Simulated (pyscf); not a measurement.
Single points on ωB97X-D3(BJ)/def2-SVP structures (PySCF, gas phase).

### Question
PBE/def2-TZVP puts the barrier of •H₂Si–O–PH₂ + hydrogen (H₂) -> H₃Si–O–PH₂ + H atom (H•) (hydrogen abstraction; doublet surface; H–H broken, H–Si formed) at 12.6 kcal/mol and the reaction energy at +12.5 kcal/mol, from the separated reactants. What do PBE0-D3(BJ)/def2-TZVP, M06-2X/def2-TZVP, ωB97M-D3(BJ)/def2-TZVP give on the same structures?

### Answer
PBE0-D3(BJ): ΔE‡ = 12.7 kcal/mol, ΔE = +10.6 kcal/mol; M06-2X: ΔE‡ = 18.2 kcal/mol, ΔE = +12.2 kcal/mol; ωB97M-D3(BJ): ΔE‡ = 14.3 kcal/mol, ΔE = +9.2 kcal/mol. PBE's barrier matches one of them and lies within 5.6 kcal/mol of the others. Its reaction energy lies over all of them, by 0.3 to 3.4 kcal/mol. •H₂Si–O–PH₂ lies 16.3 kcal/mol over its isomer H₃Si–O–PH• (electronic energy, ωB97M-D3(BJ)/def2-TZVP). H₃Si–O–PH₂ lies 5.7 kcal/mol over its isomer HO–SiH₂–PH₂ (electronic energy, ωB97M-D3(BJ)/def2-TZVP). One saddle was located; it need not be the lowest between these sides. The angle at the transferred H is 176°.
